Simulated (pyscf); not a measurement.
**Concerted two-bond exchange: `[CH]1=[CH][CH2]1` + `[H][H]` → `[CH2]=[CH][CH3]`**

Gas phase, singlet surface, charge 0. Bonds broken: C2–C3, H4–H6. Bonds formed: C2–H4, C2–H6. Structures and frequencies: ωB97X-D3(BJ)/def2-SVP in PySCF.

Transition state (Å):

```xyz
9

C      1.1243     0.0574     0.2676
C     -0.2759     0.1891     0.1365
C      0.7457     1.0278    -0.7284
H     -0.8139     0.9165     0.9688
H      1.7100     0.2385     1.1704
H     -0.8810     1.5349     0.1751
H     -1.0908    -0.4227    -0.2574
H      0.6953     0.7926    -1.7985
H      0.7696     2.1245    -0.5276
```

One imaginary mode, 1318i cm⁻¹; descent along it reached the two sides named, in the forms told below.

```
bond   change  reactant side (Å)  saddle  product side
-----  ------  -----------------  ------  ------------
C2–C3  breaks              1.504   1.580         2.522
H4–H6  breaks              0.761   1.008         1.777
C2–H4   forms                3.0   1.229         1.100
C2–H6   forms                3.7   1.476         1.102
```

Electronic energies relative to the separated reactants (kcal/mol):

```
level                   barrier  reaction energy  reverse barrier
----------------------  -------  ---------------  ---------------
ωB97X-D3(BJ)/def2-TZVP     56.7            -70.0            126.7
PBE/def2-TZVP              44.1            -67.3            111.4
r²SCAN/def2-TZVP           46.9            -69.7            116.6
B3LYP-D3(BJ)/def2-TZVP     53.1            -70.9            123.9
PBE0-D3(BJ)/def2-TZVP      47.9            -70.6            118.5
M06-2X/def2-TZVP           56.4            -66.0            122.5
ωB97M-D3(BJ)/def2-TZVP     55.0            -70.0            125.0
HF/def2-TZVP               74.7            -74.1            148.9
```

With ωB97M-D3(BJ)/def2-TZVP energies and thermal terms (ideal gas, 1 atm, RRHO with modes under 100 cm⁻¹ raised to 100, one conformer, R ln 2 for chiral ones without a mode under 150 cm⁻¹), in kcal/mol:

```
T (K)   ΔH‡   ΔG‡     ΔH     ΔG
-----  ----  ----  -----  -----
298    55.7  63.7  -63.2  -55.5
600    54.7  72.3  -64.2  -47.3
900    54.5  81.2  -64.5  -38.8
1200   54.7  90.0  -64.4  -30.2
```

On the product side the descent stops short of propene's minimum (propene has only one stable conformer), at a geometry 1.9 kcal/mol over it and 124.8 kcal/mol under the saddle at ωB97X-D3(BJ)/def2-TZVP. This saddle turned up in a search for another step; its sides and bond changes are read from the two ends of the descent. cyclic C₃H₄ (SMILES C1=CC1) lies 22.3 kcal/mol over its isomer H₂C=C=CH₂ (electronic energy, ωB97M-D3(BJ)/def2-TZVP). One saddle was located; it need not be the lowest between these sides.
